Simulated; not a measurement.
# AlClO (SMILES [O]=[Al][Cl]): levels of theory compared

We compute a comparison of 6 runs (SVWN5/STO-3G, UPBE0/STO-3G, r2SCAN/STO-3G, UMP2/STO-3G, CCSDT(Q)/STO-3G, CCSDTQ/STO-3G) of AlClO. 

The calculation is run with an electronic-structure code.

66 further runs of the same task are left out: 6 that didn't finish, 60 set aside as unsound or not needed.

**1. The structure to begin with**

AlClO: 3 atoms, total charge 0, spin state singlet. SMILES: `[O]=[Al][Cl]`. The Cl3–Al2 distance was set to 4.027 Å, away from the relaxed value. At this shape a bond of the SMILES string is far longer than usual.

Bond lengths: O1–Al2 1.566 Å.

**2. The energy at SVWN5/STO-3G (run 1)**

run.yaml reads:

```yaml
crystal:
  periodic: [false, false, false]
  atoms:
    - {symbol: O, position_ang: [0.233628, 3.682943, 0.534666]}
    - {symbol: Al, position_ang: [0.135498, 2.135903, 0.310086]}
    - {symbol: Cl, position_ang: [-0.116820, -1.841490, -0.267330]}
basis:
  gaussian:
    orbitals: STO-3G
accuracy: high
hamiltonian:
  xc: {name: SVWN5}
```

Started as:

```bash
$ dft run run.yaml --threads 1 --pin off --max-ram 2610MiB --events-out events.jsonl --progress --plain --runs-dir runs
```

What it wrote:

```text
Warning: RAYON_NUM_THREADS=1 ignored (pool sized by the plan → 1); use --threads N
Functional definition: SVWN5
  name "SVWN5"
  exchange = slater_x
  correlation = vwn5_c
365 factors; integrals over basis functions are off by at most 1.8e-8 eV
mean field evaluation 1: about -20818.5067 eV, gradient 4.9e1 eV
mean field evaluation 2: about -20680.4344 eV, gradient 1.5e2 eV
mean field evaluation 4: about -20827.4845 eV, gradient 2.3e1 eV
mean field evaluation 8: about -20814.2642 eV, gradient 1.6e1 eV
mean field evaluation 16: about -20832.6155 eV, gradient 1.3e-5 eV
mean field evaluation 32: about -20832.6034 eV, gradient 9.7e-1 eV
mean field -20832.61548399 eV, -765.5844981826 hartree, gradient 2.9e-8 eV, S^2 0.000000; 3 other end points of the search recorded, 0 dependent functions left out
reference -20832.61548570 eV, -765.5844982456 hartree; 19, 19 occupied and 4, 4 virtual orbitals, 365 factors
Total energy: -20832.61548570 eV, -765.5844982456 hartree
```

It took 0.84 s on 1 thread of Arm Neoverse V2, shared host.

**3. A single-point energy at UPBE0/STO-3G (run 2)**

in.yaml reads:

```yaml
crystal:
  periodic: [false, false, false]
  atoms:
    - symbol: O
      position_ang: [0.233628, 3.682943, 0.534666]
    - symbol: Al
      position_ang: [0.135498, 2.135903, 0.310086]
    - symbol: Cl
      position_ang: [-0.116820, -1.841490, -0.267330]
basis:
  gaussian: {orbitals: STO-3G}
hamiltonian: {xc: {name: PBE0}}
accuracy: high
magnetization: {spin_polarized: true}
```

Started as:

```bash
$ dft run in.yaml --threads 1 --pin off --max-ram 2610MiB --events-out events.jsonl --progress --plain --runs-dir runs
```

What it wrote:

```text
Warning: RAYON_NUM_THREADS=1 ignored (pool sized by the plan → 1); use --threads N
Functional definition: PBE0
  name "PBE0"
  parameter a = 0.25
  parameter kappa = 0.804
  parameter beta = 0.06672455060314922
  exchange = (1 - a)*pbe_x(kappa = kappa, mu = beta*pi^2/3) + a*exact_x
  correlation = pbe_c(beta = beta)
365 factors; integrals over basis functions are off by at most 1.8e-8 eV
mean field evaluation 1: about -20897.1483 eV, gradient 3.1e1 eV
mean field evaluation 2: about -20792.2902 eV, gradient 1.1e2 eV
mean field evaluation 4: about -20899.2250 eV, gradient 3.5e1 eV
mean field evaluation 8: about -20634.3746 eV, gradient 2.6e1 eV
mean field evaluation 16: about -20909.3145 eV, gradient 1.6e0 eV
mean field evaluation 32: about -20906.6953 eV, gradient 7.9e0 eV
mean field evaluation 64: about -20909.4964 eV, gradient 3.0e-1 eV
mean field -20909.50281564 eV, -768.4100555046 hartree, gradient 1.8e-8 eV, S^2 0.730055; 6 other end points of the search recorded, 0 dependent functions left out
reference -20909.50281698 eV, -768.4100555539 hartree; 19, 19 occupied and 4, 4 virtual orbitals, 365 factors
Total energy: -20909.50281698 eV, -768.4100555539 hartree
```

Wall time 3.6 s (1 thread of Arm Neoverse V2, shared host); peak memory 0.13 GiB.

**4. The energy at r2SCAN/STO-3G (run 3)**

input.yaml reads:

```yaml
crystal:
  periodic: [false, false, false]
  atoms:
    - {symbol: O, position_ang: [0.233628, 3.682943, 0.534666]}
    - {symbol: Al, position_ang: [0.135498, 2.135903, 0.310086]}
    - {symbol: Cl, position_ang: [-0.116820, -1.841490, -0.267330]}
basis:
  gaussian:
    orbitals: STO-3G
accuracy: high
hamiltonian:
  xc: {name: r2SCAN}
```

Started as:

```bash
$ dft run input.yaml --threads 1 --pin off --max-ram 2610MiB --events-out events.jsonl --progress --plain --runs-dir runs
```

What it wrote:

```text
Warning: RAYON_NUM_THREADS=1 ignored (pool sized by the plan → 1); use --threads N
Functional definition: r2SCAN
  name "r2SCAN"
  parameter k0 = 0.174
  parameter k1 = 0.065
  parameter a1 = 4.9479
  exchange = r2scan_x(k0 = k0, k1 = k1, a1 = a1)
  correlation = r2scan_c
365 factors; integrals over basis functions are off by at most 1.8e-8 eV
mean field evaluation 1: about -20903.2706 eV, gradient 4.7e1 eV
mean field evaluation 2: about -20778.0041 eV, gradient 1.5e2 eV
mean field evaluation 4: about -20908.4011 eV, gradient 4.0e1 eV
mean field evaluation 8: about -20655.2550 eV, gradient 1.1e2 eV
mean field evaluation 16: about -20916.4716 eV, gradient 1.3e-3 eV
mean field evaluation 32: about -20916.3892 eV, gradient 3.1e0 eV
mean field -20916.47158912 eV, -768.6661532066 hartree, gradient 3.6e-9 eV, S^2 0.000000; 3 other end points of the search recorded, 0 dependent functions left out
reference -20916.47158946 eV, -768.6661532188 hartree; 19, 19 occupied and 4, 4 virtual orbitals, 365 factors
Total energy: -20916.47158946 eV, -768.6661532188 hartree
```

Wall time 3.6 s (1 thread of Arm Neoverse V2, shared host); peak memory 0.14 GiB.

Runs 4 to 5 aren't shown in full; the table further down has their settings and results.

**5. The energy at CCSDTQ/STO-3G (run 6)**

in.yaml reads:

```yaml
crystal:
  periodic: [false, false, false]
  atoms:
    - {symbol: O, position_ang: [0.233628, 3.682943, 0.534666]}
    - {symbol: Al, position_ang: [0.135498, 2.135903, 0.310086]}
    - {symbol: Cl, position_ang: [-0.116820, -1.841490, -0.267330]}
basis:
  gaussian:
    orbitals: STO-3G
correlation:
  method: ccsdtq
  frozen_orbitals: {Al: 5, Cl: 5, O: 1}
accuracy: high
scf:
  omitted_lower_state_checks: [cluster_reference, increment]
```

Started as:

```bash
$ dft run in.yaml --threads 1 --pin off --max-ram 2610MiB --events-out events.jsonl --progress --plain --runs-dir runs
```

What it wrote:

```text
Warning: RAYON_NUM_THREADS=1 ignored (pool sized by the plan → 1); use --threads N
[... 14 lines left out ...]
11 core orbitals not correlated: weight in the atoms' cores, before any rotation towards them, 1.000 or more for the frozen orbitals, at most 0.000 for the correlated occupied ones
[... 157 lines left out ...]
WARN: these amplitudes may be one of several solutions (largest doubles amplitude 1.25, level shift 12.36 eV)
Total energy: -20882.37119194 eV, -767.4129867241 hartree
Checks for a lower state left out: cluster_reference, increment
```

Wall time 17 s (1 thread of Arm Neoverse V2, shared host); peak memory 0.38 GiB.

**6. Overview of the runs**

```
run            level  frozen core orbitals  energy (Eh)  wall time
  1     SVWN5/STO-3G                     –  -765.584498     0.84 s
  2     UPBE0/STO-3G                     –  -768.410056      3.6 s
  3    r2SCAN/STO-3G                     –  -768.666153      3.6 s
  4      UMP2/STO-3G                    11  -767.359297       14 s
  5  CCSDT(Q)/STO-3G                    11  -767.424810     0.76 s
  6    CCSDTQ/STO-3G                    11  -767.412987       17 s
```

**7. Results**

| quantity | value |
| --- | --- |
| run 6: total energy | -767.41299 Eh |
| run 6: correlation energy (11 core orbitals frozen) | -216.9 mEh |
| run 6: T1 diagnostic | 0.178 |

Totals of different functionals can't be ranked against each other. In runs 5, 6 the log says that unrestricted orbitals would lower the reference, so the values rest on an unstable closed-shell determinant (other closed-shell runs at this shape may share the fault). In runs 1, 2, 3, 4, 5, 6 the basis is minimal, so the values are rough. Spin contamination of the reference: run 4 ⟨S²⟩ = 1.05, run 2 ⟨S²⟩ = 0.73. Where it is this large, the reference is a mixture of spin states, and values that rest on it are in doubt. All runs together took 39 s, the longest 17 s.
